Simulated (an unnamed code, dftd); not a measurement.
Reaction: SO2 (sulfur dioxide, SMILES O=S=O) → SO2+ (parent SMILES S(=O)=O, doublet) + e-
Each species at its own B3LYP-D3(BJ)/def2-TZVP minimum (unnamed code).

Property: adiabatic ionisation energy (0 K, harmonic B3LYP-D3(BJ) zero-point energies), in eV. UHF or UKS for unpaired electrons; spin-orbit terms are left out. Correlated methods leave the cores frozen. Rows without X2C or -DK are non-relativistic. CBS(X,Y): correlation extrapolated as X^-3, Hartree-Fock from the larger set (Q,5: extrapolated as (X+1)exp(-9√X)). A bracket is a step between two methods taken in the basis named. The functionals are non-relativistic, so their misses hold any scalar relativity. 'core' is core correlation in cc-pwCVTZ (1s frozen past Ne), 'X2C' scalar relativity in cc-pVTZ-DK, both at CCSD(T). The restricted determinant of O2S (O=S=O, singlet) is unstable towards broken spin symmetry in at least one set run. The UHF reference of O2S+ (parent SMILES O=S=O, doublet) is spin-contaminated (<S^2> up to 0.05 over the pure value in the sets run). The determinant of O2S+ (parent SMILES O=S=O, doublet) is a saddle point of the SCF energy; a lower one exists, which strains HF and MP2.

Measured: 12.35 eV (CCCBDB table in ASE).

```tsv
level	program	adiabatic ionisation energy (eV)	error against that value
HF/CBS(cc-pV(Q+d)Z,cc-pV(5+d)Z)	unnamed code	11.88	-0.47
PBE/def2-TZVPD	unnamed code	11.94	-0.41
r2SCAN-D4/def2-TZVPD	unnamed code + dftd4	12.02	-0.33
B3LYP-D3(BJ)/def2-TZVPD	unnamed code + dftd3	12.29	-0.06
B3LYP/def2-TZVPD	unnamed code	12.29	-0.06
CAM-B3LYP-D4/def2-TZVPD	unnamed code + dftd4	12.45	0.10
MP2/cc-pV(D+d)Z	unnamed code	11.58	-0.77
CCSD/CBS(cc-pV(T+d)Z,cc-pV(Q+d)Z)	unnamed code	12.46	0.11
CCSD(T)/cc-pV(T+d)Z	unnamed code	12.07	-0.28
CCSD(T)/cc-pV(Q+d)Z	unnamed code	12.26	-0.09
CCSD(T)/CBS(cc-pV(Q+d)Z,cc-pV(5+d)Z)	unnamed code	12.39	0.04
CCSDT(Q)/cc-pV(D+d)Z	unnamed code	11.51	-0.84
CCSDT(Q)/cc-pV(T+d)Z	unnamed code	12.02	-0.33
CCSD(T)/CBS(cc-pV(Q+d)Z,cc-pV(5+d)Z) + [CCSDT(Q) - CCSD(T)]/cc-pV(T+d)Z + core + X2C	unnamed code	12.35	0.00
```
